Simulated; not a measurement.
We consider rock-salt YN, described by r²SCAN+SOC (PAW).

Settings: plane-wave cutoff 560 eV, 12×12×12 k mesh, Fermi–Dirac smearing 0.01 eV, PAW data made under PBE.

The cell has the measured lattice: a = 4.877 Å, b = 4.877 Å, c = 4.877 Å, α = 90.00°, β = 90.00°, γ = 90.00°.

**Question.** Estimate the band gap, smallest direct gap on the k points sampled and direct gap at Γ that the calculation returns.

**Answer.** 
band gap: 0.55 eV (indirect)
smallest direct gap on the k points sampled: 0.91 eV
direct gap at Γ: 3.54 eV

Note: cell and atoms aren't relaxed at this level (pressure 2.0 GPa).

Computed values are for the static lattice.

It cost around 24 core-seconds (rough) of CPU time.
